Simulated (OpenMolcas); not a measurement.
**NaLi (lithium sodium): TM/def2-SVPD**

Aim: the energy change on altering one bond length of NaLi (lithium sodium) at TM/def2-SVPD, from 2 runs. 

The calculation is run with OpenMolcas 26.06.

10 further runs of the same task are left out: 10 set aside as unsound or not needed.

## (1) Starting point

NaLi has 2 atoms, charge 0, and is taken as a singlet. As SMILES, `[Li][Na]`. Geometry: the measured bond length.

Bond lengths: Li1–Na2 2.810 Å.

## (2) Energy and gradient at TM/def2-SVPD

Contents of geom.xyz:

```xyz
2

Li     0.000000     0.000000     0.000000
Na     0.000000     0.000000     2.810000
```

Contents of job.inp:

```
&GATEWAY
  BASLIB = $CurrDir
  COORD = geom.xyz
  BASIS = def2-SVPD
  GROUP = NoSym

&SEWARD

&SCF
  KSDFT = 2
  1.0 MGGA_X_TM
  1.0 MGGA_C_TM
  THRESHOLDS = 1e-06 0.001 0.001 0.01
  PRORBITALS = 1 1

&ALASKA
```

The basis set def2-SVPD is read from a file made from the Basis Set Exchange's data (not shown).

Launch:

```console
$ export MOLCAS_MEM=1860
$ pymolcas job.inp > job.log
```

Log:

```text
--- Start Module: gateway ---
[...]
--- Stop Module: gateway /rc=_RC_ALL_IS_WELL_ ---
[...]
      Basis functions           30
[...]
--- Start Module: scf ---
[...]
       Convergence after   8 Iterations
[...]
::    Total KS-DFT energy                            -169.6500022760
[...]
      Total spin, S                                     0.0000000000
[...]
      Total electronic charge=   14.000000
      Total            charge=   -0.000000
[...]
      Dipole Moment (debye):
      Origin of the operator (angstrom)=    0.0000    0.0000    2.1530
                   X= -1.6003E-14               Y=  1.1999E-14               Z=  2.4030E-01           Total=  2.4030E-01
      Quadrupole Moment (debye*angstrom):
[...]
--- Stop Module: scf /rc=_RC_ALL_IS_WELL_ ---
[...]
--- Start Module: alaska ---
[...]
 *              Molecular gradients               *
 **************************************************
  Irreducible representation: a
 ------------------------------------------------------------------------------------------
                              X                       Y                       Z
 ------------------------------------------------------------------------------------------
  LI1              -6.66306874732540E-17    4.83553642913363E-17    4.29736629832145E-03
  NA2               6.73896289939940E-17   -4.85722047258334E-17   -4.29736629832278E-03
 ------------------------------------------------------------------------------------------
--- Stop Module: alaska /rc=_RC_ALL_IS_WELL_ ---
[...]
```

Wall time 2.6 s (1 thread of Arm Neoverse V1, shared host); peak memory 0.37 GiB.

## (3) The distorted shape

Contents of geom.xyz:

```xyz
2

Li     0.000000     0.000000    -0.702500
Na     0.000000     0.000000     2.810000
```

Contents of job.inp:

```
&GATEWAY
  BASLIB=$CurrDir
  COORD=geom.xyz
  BASIS=def2-SVPD
  GROUP=NoSym

&SEWARD

&SCF
  KSDFT=2
  1.0 MGGA_X_TM
  1.0 MGGA_C_TM
  THRESHOLDS=1e-06 0.001 0.001 0.01
  PRORBITALS=1 1

&ALASKA
```

The basis set def2-SVPD is read from a file made from the Basis Set Exchange's data (not shown).

Launch:

```console
$ export MOLCAS_MEM=1860
$ pymolcas job.inp > job.log
```

Log:

```text
--- Start Module: gateway ---
[...]
--- Stop Module: gateway /rc=_RC_ALL_IS_WELL_ ---
[...]
      Basis functions           30
[...]
--- Start Module: scf ---
[...]
       Convergence after   9 Iterations
[...]
::    Total KS-DFT energy                            -169.6460135378
[...]
      Total spin, S                                     0.0000000000
[...]
      Total electronic charge=   14.000000
      Total            charge=   -0.000000
[...]
      Dipole Moment (debye):
      Origin of the operator (angstrom)=    0.0000    0.0000    1.9887
                   X= -2.4835E-15               Y= -1.6379E-14               Z=  4.2623E-01           Total=  4.2623E-01
      Quadrupole Moment (debye*angstrom):
[...]
--- Stop Module: scf /rc=_RC_ALL_IS_WELL_ ---
[...]
--- Start Module: alaska ---
[...]
 *              Molecular gradients               *
 **************************************************
  Irreducible representation: a
 ------------------------------------------------------------------------------------------
                              X                       Y                       Z
 ------------------------------------------------------------------------------------------
  LI1               2.25077665157622E-18   -2.66973804638698E-17   -7.50078992425229E-03
  NA2              -1.81709578258175E-18    2.66973804638697E-17    7.50078992425229E-03
 ------------------------------------------------------------------------------------------
--- Stop Module: alaska /rc=_RC_ALL_IS_WELL_ ---
[...]
```

Run time: 2.6 s. Hardware: 1 thread of Arm Neoverse V1, shared host; peak memory 0.37 GiB.

## (4) What came out

At TM/def2-SVPD:

| quantity | value |
| --- | --- |
| first shape: total energy | -169.65000 Eh |
| first shape: dipole moment | 0.24 D |
| first shape: HOMO energy | -3.11 eV |
| first shape: LUMO energy | -1.69 eV |
| first shape: HOMO–LUMO gap | 1.43 eV |
| first shape: largest force on an atom | 0.221 eV/Å |
| distorted shape: total energy | -169.64601 Eh |
| distorted shape: dipole moment | 0.43 D |
| distorted shape: HOMO energy | -2.98 eV |
| distorted shape: LUMO energy | -2.01 eV |
| distorted shape: HOMO–LUMO gap | 0.97 eV |
| distorted shape: largest force on an atom | 0.386 eV/Å |
| energy change with the Li1–Na2 bond stretched from 2.810 to 3.513 Å | 0.109 eV |

With the Li1–Na2 bond stretched from 2.810 to 3.513 Å the energy rises by 0.11 eV (2.5 kcal/mol). The first shape isn't relaxed at this level, so the change isn't measured from a minimum.
